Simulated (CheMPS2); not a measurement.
# A workflow on HOF (hypofluorous acid), part 3 of 3

CheMPS2 1.8.12. Earlier steps stand in the parts before.

**4. The triplet: a single-point energy at DMRG-CASSCF(10,9)/cc-pVDZ (active rotation F, ground state) (run 3)**

The input, prepare.py:

```python
from pyscf import ao2mo, gto, mcscf, mp, scf
from pyscf.tools import fcidump

geom = """
O      0.414430    -0.197140     0.208800
F     -0.212000     1.020440    -0.004820
H     -0.202430    -0.823300    -0.203980
"""
mol = gto.M(
    atom=geom,
    basis="cc-pvdz",
    spin=2,
    verbose=3,
)
print("basis functions          = %d" % (mol.nao))
mf = scf.ROHF(mol)
mf.conv_tol = 1e-10
mf.max_cycle = 200
mf.kernel()
if not mf.converged:
    mf = mf.newton().run(mf.mo_coeff, mf.mo_occ)
print("E(HF)                    = %.10f" % (mf.e_tot))
# rotate to MP2 natural orbitals
occ_no, mo = mcscf.addons.make_natural_orbitals(mp.MP2(mf.to_uhf(), frozen=2).run())
mf.mo_coeff = mo
# FCIDUMP for the DMRG program
cas = mcscf.CASCI(mf, 31, 14)
h1, ecore = cas.get_h1eff()
fcidump.from_integrals("FCIDUMP", h1, cas.get_h2eff(), 31, 14, nuc=ecore, ms=2)
```

The input, chemps2.input:

```
FCIDUMP = FCIDUMP
GROUP = 0
MULTIPLICITY = 3
NELECTRONS = 14
IRREP = 0
EXCITATION = 0
SWEEP_STATES = 100, 200, 200
SWEEP_ENERGY_CONV = 1e-05, 1e-05, 1e-07
SWEEP_MAX_SWEEPS = 2, 2, 6
SWEEP_NOISE_PREFAC = 0.05, 0.005, 0.0
SWEEP_DVDSON_RTOL = 1e-04, 1e-04, 1e-05
NOCC = 2
NACT = 9
NVIR = 20
SCF_STATE_AVG = FALSE
SCF_GRAD_THR = 1e-5
SCF_MAX_ITER = 40
SCF_DIIS_THR = 1e-2
SCF_ACTIVE_SPACE = F
PRINT_CORR = FALSE
TMP_FOLDER = .
```

On the command line:

```bash
$ python prepare.py && chemps2 --file=chemps2.input
```

Log:

```text
$ python prepare.py
basis functions          = 33
converged SCF energy = -174.602053586121
E(HF)                    = -174.6020535861
E(UMP2) = -174.947543735746  E_corr = -0.345490149625033
E(SCS-UMP2) = -174.933002594038  E_corr = -0.330949007916908

$ chemps2 --file=chemps2.input

Running chemps2 version 1.8.12 () with the following options:

   FCIDUMP            = FCIDUMP
   GROUP              = c1
   MULTIPLICITY       = 3
   NELECTRONS         = 14
   IRREP              = A
   EXCITATION         = 0
   SWEEP_STATES       = [ 100 ; 200 ; 200 ]
   SWEEP_ENERGY_CONV  = [ 1e-05 ; 1e-05 ; 1e-07 ]
   SWEEP_MAX_SWEEPS   = [ 2 ; 2 ; 6 ]
   SWEEP_NOISE_PREFAC = [ 0.05 ; 0.005 ; 0 ]
   SWEEP_DVDSON_RTOL  = [ 0.0001 ; 0.0001 ; 1e-05 ]
   NOCC               = [ 2 ]
   NACT               = [ 9 ]
   NVIR               = [ 20 ]
   SCF_STATE_AVG      = FALSE
   SCF_DIIS_THR       = 0.01
   SCF_GRAD_THR       = 1e-05
   SCF_MAX_ITER       = 40
   SCF_ACTIVE_SPACE   = F : ordered orbitals only
   SCF_MOLDEN         =
   CASPT2_CALC        = FALSE
   CASPT2_ORBS        = A : as specified in SCF_ACTIVE_SPACE
   CASPT2_IPEA        = 0
   CASPT2_IMAG        = 0
   CASPT2_CHECKPT     = FALSE
   CASPT2_CUMUL       = FALSE
   PRINT_CORR         = FALSE
   TMP_FOLDER         = .

CheMPS2::Hamiltonian : Reading FCIDUMP file FCIDUMP
CheMPS2::Hamiltonian : Finished reading FCIDUMP file FCIDUMP
NORB  = [ 31 ]
NOCC  = [ 2 ]
NDMRG = [ 9 ]
NVIRT = [ 20 ]
DMRGSCF::setupStart : Number of variables in the x-matrix = 238
   EdmistonRuedenberg::FiedlerGlobal : Cost function at start = 51.9257119216213
   EdmistonRuedenberg::FiedlerGlobal : Cost function at end   = 22.5262017840244
   EdmistonRuedenberg::FiedlerGlobal : Reordering = [ 6, 2, 3, 7, 0, 4, 5, 1, 8 ].

   CheMPS2: a spin-adapted implementation of DMRG for ab initio quantum chemistry

   Stats: nIt(DAVIDSON) = 16
Energy at sites (7, 8) is -171.552270248089
   Stats: nIt(DAVIDSON) = 17
Energy at sites (6, 7) is -172.277503539375
   Stats: nIt(DAVIDSON) = 50
Energy at sites (5, 6) is -173.313685264147
   Stats: nIt(DAVIDSON) = 50
Energy at sites (4, 5) is -174.33956490025
   Stats: nIt(DAVIDSON) = 17
Energy at sites (3, 4) is -174.698803619558
   Stats: nIt(DAVIDSON) = 2
Energy at sites (2, 3) is -174.698803477115
   Stats: nIt(DAVIDSON) = 1
Energy at sites (1, 2) is -174.698803477115
******************************************************************
***  Information on left sweep 0 of instruction 0:
***     Elapsed wall time        = 3.151182 seconds
***     Minimum energy           = -174.698803619558
***     Maximum discarded weight = 0
******************************************************************
   Stats: nIt(DAVIDSON) = 1
Energy at sites (0, 1) is -174.698803477115
   Stats: nIt(DAVIDSON) = 1
Energy at sites (1, 2) is -174.698803477115
   Stats: nIt(DAVIDSON) = 1
Energy at sites (2, 3) is -174.698803477115
   Stats: nIt(DAVIDSON) = 3
Energy at sites (3, 4) is -174.698803623278
   Stats: nIt(DAVIDSON) = 3
Energy at sites (4, 5) is -174.698803745186
   Stats: nIt(DAVIDSON) = 1
Energy at sites (5, 6) is -174.698803744823
   Stats: nIt(DAVIDSON) = 1
Energy at sites (6, 7) is -174.698803744823
******************************************************************
***  Information on right sweep 0 of instruction 0:
***     Elapsed wall time        = 0.242904 seconds
***     Minimum energy           = -174.698803745186
***     Maximum discarded weight = 5.05094421161896e-09
***     Energy difference with respect to previous leftright sweep = 174.698803744823
******************************************************************
[... 7 site updates ...]
******************************************************************
***  Information on left sweep 1 of instruction 0:
***     Elapsed wall time        = 0.150401 seconds
***     Minimum energy           = -174.698803772827
***     Maximum discarded weight = 4.63560854410889e-09
******************************************************************
[... 7 site updates ...]
******************************************************************
***  Information on right sweep 1 of instruction 0:
***     Elapsed wall time        = 0.149093 seconds
***     Minimum energy           = -174.698803772957
***     Maximum discarded weight = 4.75971486186535e-09
***     Energy difference with respect to previous leftright sweep = 5.64426727578393e-10
******************************************************************
***  Information on completed instruction 0:
***     The reduced virtual dimension DSU(2)               = 100
***     The total number of reduced MPS variables          = 7205
***     Minimum energy encountered during all instructions = -174.698803772957
***     Minimum energy encountered during the last sweep   = -174.698803772957
***     Maximum discarded weight during the last sweep     = 4.75971486186535e-09
******************************************************************
[... 7 site updates ...]
******************************************************************
***  Information on left sweep 0 of instruction 1:
***     Elapsed wall time        = 0.182211 seconds
***     Minimum energy           = -174.698803772993
***     Maximum discarded weight = 0
[... 5 lines left out ...]
***     Minimum energy           = -174.698803772993
***     Maximum discarded weight = 0
[... 7 lines left out ...]
***     Maximum discarded weight during the last sweep     = 0
[... 5 lines left out ...]
***     Minimum energy           = -174.698803774091
***     Maximum discarded weight = 0
[... 5 lines left out ...]
***     Minimum energy           = -174.698803774091
***     Maximum discarded weight = 0
[... 7 lines left out ...]
***     Maximum discarded weight during the last sweep     = 0
[... 33 lines left out ...]
***     Maximum discarded weight during the last sweep     = 1.52070678489274e-09
[... 8 lines left out ...]
***     Maximum discarded weight during the last sweep     = 0
[... 8 lines left out ...]
***     Maximum discarded weight during the last sweep     = 0
[... 33 lines left out ...]
***     Maximum discarded weight during the last sweep     = 1.84563048051682e-09
[... 8 lines left out ...]
***     Maximum discarded weight during the last sweep     = 0
[... 8 lines left out ...]
***     Maximum discarded weight during the last sweep     = 0
[... 33 lines left out ...]
***     Maximum discarded weight during the last sweep     = 1.08532129218584e-09
[... 8 lines left out ...]
***     Maximum discarded weight during the last sweep     = 0
[... 8 lines left out ...]
***     Maximum discarded weight during the last sweep     = 0
[... 33 lines left out ...]
***     Maximum discarded weight during the last sweep     = 1.22209029532563e-09
[... 8 lines left out ...]
***     Maximum discarded weight during the last sweep     = 0
[... 8 lines left out ...]
***     Maximum discarded weight during the last sweep     = 0
[... 33 lines left out ...]
***     Maximum discarded weight during the last sweep     = 1.12799229287059e-09
[... 8 lines left out ...]
***     Maximum discarded weight during the last sweep     = 0
[... 8 lines left out ...]
***     Maximum discarded weight during the last sweep     = 0
[... 33 lines left out ...]
***     Maximum discarded weight during the last sweep     = 5.10261407395555e-08
[... 8 lines left out ...]
***     Maximum discarded weight during the last sweep     = 0
[... 8 lines left out ...]
***     Maximum discarded weight during the last sweep     = 0
[... 33 lines left out ...]
***     Maximum discarded weight during the last sweep     = 2.01857543729032e-09
[... 8 lines left out ...]
***     Maximum discarded weight during the last sweep     = 0
[... 8 lines left out ...]
***     Maximum discarded weight during the last sweep     = 0
[... 33 lines left out ...]
***     Maximum discarded weight during the last sweep     = 2.41295173039217e-08
[... 8 lines left out ...]
***     Maximum discarded weight during the last sweep     = 0
[... 8 lines left out ...]
***     Maximum discarded weight during the last sweep     = 0
[... 33 lines left out ...]
***     Maximum discarded weight during the last sweep     = 2.3997365224639e-08
[... 8 lines left out ...]
***     Maximum discarded weight during the last sweep     = 0
[... 8 lines left out ...]
***     Maximum discarded weight during the last sweep     = 0
[... 33 lines left out ...]
***     Maximum discarded weight during the last sweep     = 2.16020210877388e-08
[... 8 lines left out ...]
***     Maximum discarded weight during the last sweep     = 0
[... 8 lines left out ...]
***     Maximum discarded weight during the last sweep     = 0
[... 33 lines left out ...]
***     Maximum discarded weight during the last sweep     = 2.14028850245541e-08
[... 8 lines left out ...]
***     Maximum discarded weight during the last sweep     = 0
[... 8 lines left out ...]
***     Maximum discarded weight during the last sweep     = 0
[... 33 lines left out ...]
***     Maximum discarded weight during the last sweep     = 2.13359907566752e-08
[... 8 lines left out ...]
***     Maximum discarded weight during the last sweep     = 0
[... 8 lines left out ...]
***     Maximum discarded weight during the last sweep     = 0
[... 31 lines left out ...]
***     Minimum energy encountered during all instructions = -174.705604364047
***     Minimum energy encountered during the last sweep   = -174.705604364013
***     Maximum discarded weight during the last sweep     = 2.13176284030488e-08
******************************************************************
[... 2 sweeps ...]
******************************************************************
***  Information on completed instruction 1:
***     The reduced virtual dimension DSU(2)               = 200
***     The total number of reduced MPS variables          = 13837
***     Minimum energy encountered during all instructions = -174.705604364091
***     Minimum energy encountered during the last sweep   = -174.705604364091
***     Maximum discarded weight during the last sweep     = 0
******************************************************************
[... 2 sweeps ...]
******************************************************************
***  Information on completed instruction 2:
***     The reduced virtual dimension DSU(2)               = 200
***     The total number of reduced MPS variables          = 13837
***     Minimum energy encountered during all instructions = -174.705604364359
***     Minimum energy encountered during the last sweep   = -174.705604364359
***     Maximum discarded weight during the last sweep     = 0
******************************************************************
********************************************
***  2-RDM and Correlations calculation  ***
********************************************
   N(N-1)                     = 90
   Double trace of DMRG 2-RDM = 90
   Econst + 0.5 * trace(2DM-A * Ham) = -174.705604364359
   NOON of irrep A = [ 1.98788615173566 , 1.97484621702332 , 1.96936354888112 , 1.96244278620195 , 1.02778043912003 , 1.024511066221 , 0.0268094741199536 , 0.0132352095451928 , 0.0131251071517628 ].
   Single-orbital entropies (Hamiltonian index order is used!) = [ 0.0688102321138542 , 0.345401424508753 , 0.128830049231777 , 0.175059391555695 , 0.822914318410925 , 0.908836351918603 , 0.103222029016794 , 0.0703977965916646 , 0.076613297885647 ].
   Idistance(0) = 1.35952782309503
   Idistance(1) = 2.92131280865649
   Idistance(2) = 8.76765399825174
***************************************************
***  Timing information 2-RDM and Correlations  ***
***************************************************
***     Elapsed wall time        = 0.143372 seconds
***************************************************
DMRGSCF::construct_gradient : Norm of the gradient = 2.13886209275277e-05
DMRGSCF::augmentedHessianNR : Augmented Hessian update found with 18 Davidson iterations.
DMRGSCF::augmentedHessianNR : Norm of the update = 2.50704254609132e-05
DMRGSCF::solve : DIIS has started. Active space not ordered according to the Fiedler vector of the exchange matrix anymore!
   DMRGSCFunitary::getLog : 2-norm of [ U - exp(ln(U)) ] (should be 0.0) = 2.43101673322366e-09
   DIIS::calculateParam : coefficients (newer vectors --> older vectors) : 1.29227268391009	-0.423082111398063	0.229711525320973	-0.240129959949134	0.141227862116135

   CheMPS2: a spin-adapted implementation of DMRG for ab initio quantum chemistry

[... 4 sweeps ...]
******************************************************************
***  Information on completed instruction 0:
***     The reduced virtual dimension DSU(2)               = 100
***     The total number of reduced MPS variables          = 7616
***     Minimum energy encountered during all instructions = -174.705604364114
***     Minimum energy encountered during the last sweep   = -174.705604364113
***     Maximum discarded weight during the last sweep     = 2.1323757407407e-08
******************************************************************
[... 7 site updates ...]
******************************************************************
***  Information on left sweep 0 of instruction 1:
***     Elapsed wall time        = 0.215644 seconds
***     Minimum energy           = -174.705604364205
***     Maximum discarded weight = 0
******************************************************************
[... 7 site updates ...]
******************************************************************
***  Information on right sweep 0 of instruction 1:
***     Elapsed wall time        = 0.162025 seconds
***     Minimum energy           = -174.705604364205
***     Maximum discarded weight = 0
***     Energy difference with respect to previous leftright sweep = 1.1636467434073e-07
******************************************************************
***  Information on completed instruction 1:
***     The reduced virtual dimension DSU(2)               = 200
***     The total number of reduced MPS variables          = 13837
***     Minimum energy encountered during all instructions = -174.705604364205
***     Minimum energy encountered during the last sweep   = -174.705604364205
***     Maximum discarded weight during the last sweep     = 0
******************************************************************
[... 7 site updates ...]
******************************************************************
***  Information on left sweep 0 of instruction 2:
***     Elapsed wall time        = 0.22271 seconds
***     Minimum energy           = -174.705604364443
***     Maximum discarded weight = 0
******************************************************************
[... 7 site updates ...]
******************************************************************
***  Information on right sweep 0 of instruction 2:
***     Elapsed wall time        = 0.161985 seconds
***     Minimum energy           = -174.705604364443
***     Maximum discarded weight = 0
***     Energy difference with respect to previous leftright sweep = 2.37861286223051e-10
******************************************************************
***  Information on completed instruction 2:
***     The reduced virtual dimension DSU(2)               = 200
***     The total number of reduced MPS variables          = 13837
***     Minimum energy encountered during all instructions = -174.705604364443
***     Minimum energy encountered during the last sweep   = -174.705604364443
***     Maximum discarded weight during the last sweep     = 0
******************************************************************
********************************************
***  2-RDM and Correlations calculation  ***
********************************************
   N(N-1)                     = 90
   Double trace of DMRG 2-RDM = 89.9999999999999
   Econst + 0.5 * trace(2DM-A * Ham) = -174.705604364443
   NOON of irrep A = [ 1.98788611233989 , 1.97484626028916 , 1.96936393508505 , 1.96244334294761 , 1.02777991905923 , 1.02451053481668 , 0.0268096144902619 , 0.0132352011555027 , 0.0131250798165971 ].
   Single-orbital entropies (Hamiltonian index order is used!) = [ 0.0688104862013414 , 0.345390519547311 , 0.128829886802404 , 0.175057468608233 , 0.822912708384196 , 0.908829707038938 , 0.103222944852217 , 0.07039770290971 , 0.0766126895773894 ].
   Idistance(0) = 1.35951200959704
   Idistance(1) = 2.92128987698219
   Idistance(2) = 8.76759704759528
***************************************************
***  Timing information 2-RDM and Correlations  ***
***************************************************
***     Elapsed wall time        = 0.146053 seconds
***************************************************
DMRGSCF::construct_gradient : Norm of the gradient = 3.96970886490637e-06
DMRGSCF::augmentedHessianNR : Augmented Hessian update found with 17 Davidson iterations.
DMRGSCF::augmentedHessianNR : Norm of the update = 1.35230660382403e-05
Info on system( rm CheMPS2_DIIS.h5 ) = 0
```

Wall time 59 s (1 thread of Arm Neoverse V1, shared host); peak memory 0.12 GiB.

**5. Summary of results**

What follows sums up all 3 parts.

```
                                                  quantity                      value
run 1, DMRG-CASSCF(10,9)/cc-pVDZ: energy of excited root 1              -174.63045 Eh
                                     triplet: total energy              -174.70560 Eh
                                           distorted shape  no result (not converged)
```

**Reading.** 1 of the 3 runs did not end normally.
